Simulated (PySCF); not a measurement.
Screening by computed properties: pick the candidate that meets the target.

Species are written as SMILES; each is one conformer at its optimised geometry, gas phase (atoms past krypton carry core potentials, spin–orbit coupling is left out). Electronic properties by PySCF.

Dipoles, sizes and rotational constants follow the conformer. The torsions of the flexible species, by atom-mapped SMILES:
- `[CH3:1][CH2:2][S:3][C:4]([F:5])([F:6])[F:7]`: C1–C2–S3–C4 179°, C2–S3–C4–F5 -59°
- `[NH2:1][B:2]([NH2:3])[CH2:4][OH:5]`: N1–B2–C4–O5 -163°, H–N1–B2–N3 4°, H–N1–B2–N3 -177°, H–N3–B2–N1 -173°, H–N3–B2–N1 -3°, H–O5–C4–B2 58°
- `[CH2:1]=[CH:2][CH2:3][CH2:4][N+:5](=[CH2:6])[CH3:7]`: C1–C2–C3–C4 94°, C2–C3–C4–N5 55°, C3–C4–N5–C6 -93°
- `[CH3:1][C:2](=[O:3])[O:4][C@H:5]([CH3:6])[CH2:7][Cl:8]`: C1–C2–O4–C5 -178°, C2–O4–C5–C6 -162°, O4–C5–C7–Cl8 58°

The conformers of `C1=C[C@H]2C=C[C@@H]1C2` and `C1[C@H]2[C@@H]3[C@H]2[C@@H]2[C@H]1[C@H]32` aren't listed.

(1) Wanted: lowest singlet excitation between 4.5 eV and 6 eV (TDDFT CAM-B3LYP/def2-SVPD) and lowest triplet excitation (Tamm–Dancoff) below 4.1 eV (TDA CAM-B3LYP/def2-SVPD), at PBE0-D3(BJ)/def2-SVP geometries. Which candidate meets both?
A. `[C@H]12[C@H]3[C@@H]2[C@H]2[C@H]([C@@H]32)C1`
B. `C([N+](=C)C)CC=C`
C. `FC(SCC)(F)F`
D. `[H]B([H])Br`
E. `NB(N)CO`
F. `[O+]#[C-]->[Mo]1(<-[C-]#[O+])(<-[C-]#[O+])(<-[C-]#[O+])(<-[C-]#[O+])<-[CH]#[CH]->1`
G. `C1=C[C@H]2C=C[C@@H]1C2`

(2) Wanted: static isotropic polarisability between 64 au and 70 au (CAM-B3LYP/def2-SVPD) and HOMO–LUMO gap above 9 eV (CAM-B3LYP/def2-SVPD), at PBE0-D3(BJ)/def2-SVP geometries. Which candidate meets both?
A. `CCSC(F)(F)F`
B. `NB(N)CO`
C. `[O+]#[C-]->[Mo]1(<-[C-]#[O+])(<-[C-]#[O+])(<-[C-]#[O+])(<-[C-]#[O+])<-[CH]#[CH]->1`
D. `C=CCC[N+](=C)C`
E. `C1[C@H]2[C@@H]3[C@H]2[C@@H]2[C@H]1[C@H]32`
F. `C1=C[C@H]2C=C[C@@H]1C2`
G. `CC(=O)O[C@H](C)CCl`

## Answers

(1) G. Computed values:
| species | lowest singlet excitation | lowest triplet excitation (Tamm–Dancoff) |
| --- | --- | --- |
| [O+]#[C-]->[Mo]1(<-[C-]#[O+])(<-[C-]#[O+])(<-[C-]#[O+])(<-[C-]#[O+])<-[CH]#[CH]->1 | 3.18 eV | 3.04 eV |
| C([N+](=C)C)CC=C | 4.46 eV | 3.98 eV |
| [H]B([H])Br | 4.60 eV | 4.26 eV |
| C1=C[C@H]2C=C[C@@H]1C2 | 5.21 eV | 3.53 eV |
| FC(SCC)(F)F | 5.60 eV | 5.05 eV |
| NB(N)CO | 6.12 eV | 5.91 eV |
| [C@H]12[C@H]3[C@@H]2[C@H]2[C@H]([C@@H]32)C1 | 6.47 eV | 6.27 eV |

(2) E. Computed values:
| species | static isotropic polarisability | HOMO–LUMO gap |
| --- | --- | --- |
| NB(N)CO | 49.4 au | 9.23 eV |
| CCSC(F)(F)F | 61.3 au | 9.66 eV |
| C1[C@H]2[C@@H]3[C@H]2[C@@H]2[C@H]1[C@H]32 | 67.6 au | 9.36 eV |
| C1=C[C@H]2C=C[C@@H]1C2 | 71.7 au | 8.56 eV |
| C=CCC[N+](=C)C | 76.1 au | 7.09 eV |
| CC(=O)O[C@H](C)CCl | 80.9 au | 10.70 eV |
| [O+]#[C-]->[Mo]1(<-[C-]#[O+])(<-[C-]#[O+])(<-[C-]#[O+])(<-[C-]#[O+])<-[CH]#[CH]->1 | 145.2 au | 6.79 eV |

Timing: 8 timed runs behind this (TDDFT CAM-B3LYP/def2-SVPD; inputs of 4 to 19 atoms) took 2.6 s to 20 min of wall time each (median 86 s), on one thread of AMD EPYC (where recorded). Some hosts were shared with other jobs, which can slow a run.
